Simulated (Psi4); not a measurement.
**HF (hydrogen fluoride): B2PLYP/cc-pVTZ (density fitting for correlation)**

Aim: the energy change on altering one bond length of HF (hydrogen fluoride) at B2PLYP/cc-pVTZ (density fitting for correlation), from 2 runs. 

The calculation is run with Psi4 1.11.

1 further run of the same task is left out (set aside as unsound or not needed).

**1. Starting point**

HF: 2 atoms, total charge 0, spin state singlet. As SMILES, `F`. Geometry: relaxed at PBE0-D4/def2-TZVP.

Bond lengths: F1–H2 0.920 Å.

**2. A single-point energy at B2PLYP/cc-pVTZ (density fitting for correlation)**

Contents of job.in:

```
memory 1.6 GB

molecule m {
  0 1
  F     -0.73699319     0.27325440    -0.37114221
  H      0.73699319    -0.27325440     0.37114221
  units au
  symmetry c1
  no_reorient
  no_com
}

set globals {
  basis cc-pVTZ
  puream true
  e_convergence 1e-09
  d_convergence 1e-08
  scf_type pk
  dft_radial_points 99
  dft_spherical_points 590
  num_frozen_docc 1
}

e, wfn = energy("b2plyp", return_wfn=True)
```

Launch:

```
$ psi4 -n 1 job.in job.out
```

job.out:

```text
[...]
  Running in c1 symmetry.
[...]
  Nuclear repulsion =    5.176952304055543
[...]
  Multiplicity = 1
[...]
  Nalpha       = 5
  Nbeta        = 5
[...]
    Number of basis functions: 44
[...]
   @RKS iter   1:  -100.29722083073092   -2.79098e-01   8.79580e-03 DIIS/ADIIS
[...]
   @RKS iter   8:  -100.34386995891614   -7.43228e-12   7.25340e-09 DIIS
[...]
    Orbital Energies [Eh]
    ---------------------
    Doubly Occupied:
       1A    -25.342767     2A     -1.359456     3A     -0.633616
       4A     -0.505360     5A     -0.505360
[...]
  @RKS Final Energy:  -100.34386995891614
   => Energetics <=
    Nuclear Repulsion Energy =              5.1769523040555434
    One-Electron Energy =                -150.6218213983676719
    Two-Electron Energy =                  50.2888114125046428
    DFT Exchange-Correlation Energy =      -5.1878122771086446
    Empirical Dispersion Energy =           0.0000000000000000
    VV10 Nonlocal Energy =                  0.0000000000000000
    Total Energy =                       -100.3438699589161445
[...]
 Multipole Moments:
 ------------------------------------------------------------------------------------
     Multipole            Electronic (a.u.)      Nuclear  (a.u.)        Total (a.u.)
 ------------------------------------------------------------------------------------
 L = 1.  Multiply by 2.5417464519 to convert [e a0] to [Debye]
 Dipole X            :          6.5238318           -5.8959455            0.6278863
 Dipole Y            :         -2.4188361            2.1860352           -0.2328009
 Dipole Z            :          3.2853348           -2.9691377            0.3161971
 Magnitude           :                                                    0.7405525
[...]
```

Run time: 3 s. Hardware: 1 thread of Intel Xeon 6975P-C (Granite Rapids), shared host; peak memory 0.37 GiB.

**3. The distorted shape at the same level**

Contents of fh.py:

```python
import psi4

psi4.set_memory('1600 MB')
psi4.set_num_threads(1)
psi4.set_output_file('psi4.out', False)

m = psi4.geometry("""
F     -0.507038     0.187994    -0.255339
H      0.390000    -0.144600     0.196400
symmetry c1
""")

psi4.set_options({
    'basis': 'cc-pVTZ',
    'puream': True,
    'e_convergence': 1e-09,
    'd_convergence': 1e-08,
    'scf_type': 'pk',
    'dft_radial_points': 99,
    'dft_spherical_points': 590,
    'num_frozen_docc': 1,
})

e, wfn = psi4.energy("b2plyp", return_wfn=True)
print(f'b2plyp energy: {e:.10f} Eh')
for k, v in sorted(psi4.core.scalar_variables().items()):
    print(f'{k:45s} {v:18.10f}')
```

Launch:

```
$ python fh.py
```

psi4.out:

```text
[...]
  Running in c1 symmetry.
[...]
  Nuclear repulsion =    4.501507329650988
[...]
  Multiplicity = 1
[...]
  Nalpha       = 5
  Nbeta        = 5
[...]
    Number of basis functions: 44
[...]
   @RKS iter   1:  -100.27103434784665   -3.26101e-01   8.96725e-03 DIIS/ADIIS
[...]
   @RKS iter   8:  -100.32559531334651   -2.83649e-11   8.00602e-09 DIIS
[...]
    Orbital Energies [Eh]
    ---------------------
    Doubly Occupied:
       1A    -25.343682     2A     -1.321039     3A     -0.593454
       4A     -0.493091     5A     -0.493091
[...]
  @RKS Final Energy:  -100.32559531334651
   => Energetics <=
    Nuclear Repulsion Energy =              4.5015073296509884
    One-Electron Energy =                -149.4581125581727292
    Two-Electron Energy =                  49.7906137930406771
    DFT Exchange-Correlation Energy =      -5.1596038778654441
    Empirical Dispersion Energy =           0.0000000000000000
    VV10 Nonlocal Energy =                  0.0000000000000000
    Total Energy =                       -100.3255953133465113
[...]
 Multipole Moments:
 ------------------------------------------------------------------------------------
     Multipole            Electronic (a.u.)      Nuclear  (a.u.)        Total (a.u.)
 ------------------------------------------------------------------------------------
 L = 1.  Multiply by 2.5417464519 to convert [e a0] to [Debye]
 Dipole X            :         -0.0000000           -0.0000000           -0.0000000
 Dipole Y            :          0.0000000           -0.0000000            0.0000000
 Dipole Z            :         -0.1597331            0.9921564            0.8324233
 Magnitude           :                                                    0.8324233
[...]
```

The script printed:

```text
b2plyp energy: -100.4137862739 Eh
B2PLYP DOUBLE-HYBRID CORRECTION ENERGY             -0.0881909605
B2PLYP TOTAL ENERGY                              -100.4137862739
CURRENT ENERGY                                   -100.4137862739
CURRENT REFERENCE ENERGY                         -100.3255953133
DD SOLVATION ENERGY                                 0.0000000000
DFT FUNCTIONAL TOTAL ENERGY                      -100.3255953133
DFT TOTAL ENERGY                                 -100.4137862739
DFT VV10 ENERGY                                     0.0000000000
DFT XC ENERGY                                      -5.1596038779
DOUBLE-HYBRID CORRECTION ENERGY                    -0.0881909605
GRID ELECTRONS ALPHA                                4.9999999986
GRID ELECTRONS BETA                                 4.9999999986
GRID ELECTRONS TOTAL                                9.9999999973
NUCLEAR REPULSION ENERGY                            4.5015073297
ONE-ELECTRON ENERGY                              -149.4581125582
PCM POLARIZATION ENERGY                             0.0000000000
PE ENERGY                                           0.0000000000
SCF ITERATION ENERGY                             -100.3255953133
SCF ITERATIONS                                      8.0000000000
SCF TOTAL ENERGY                                 -100.3255953133
TWO-ELECTRON ENERGY                                49.7906137930
XC GRID RADIAL POINTS                              99.0000000000
XC GRID SPHERICAL POINTS                          590.0000000000
XC GRID TOTAL POINTS                           114168.0000000000
```

It took 2.9 s on 1 thread of Intel Xeon 6975P-C (Granite Rapids), shared host; peak memory 0.38 GiB.

**4. Outcome**

At B2PLYP/cc-pVTZ (density fitting for correlation), 1 core orbital frozen:

| quantity | value |
| --- | --- |
| first shape: total energy | -100.42924 Eh |
| first shape: HOMO energy (SCF part's orbitals) | -13.75 eV |
| first shape: LUMO energy (SCF part's orbitals) | 1.95 eV |
| first shape: HOMO–LUMO gap (SCF part's orbitals) | 15.70 eV |
| distorted shape: total energy | -100.41379 Eh |
| distorted shape: HOMO energy (SCF part's orbitals) | -13.42 eV |
| distorted shape: LUMO energy (SCF part's orbitals) | 1.06 eV |
| distorted shape: HOMO–LUMO gap (SCF part's orbitals) | 14.48 eV |
| energy change with the F1–H2 bond stretched from 0.920 to 1.058 Å | 0.420 eV |

In words: With the F1–H2 bond stretched from 0.920 to 1.058 Å the energy rises by 0.42 eV (40.6 kJ/mol). The first shape isn't relaxed at this level, so the change isn't measured from a minimum.
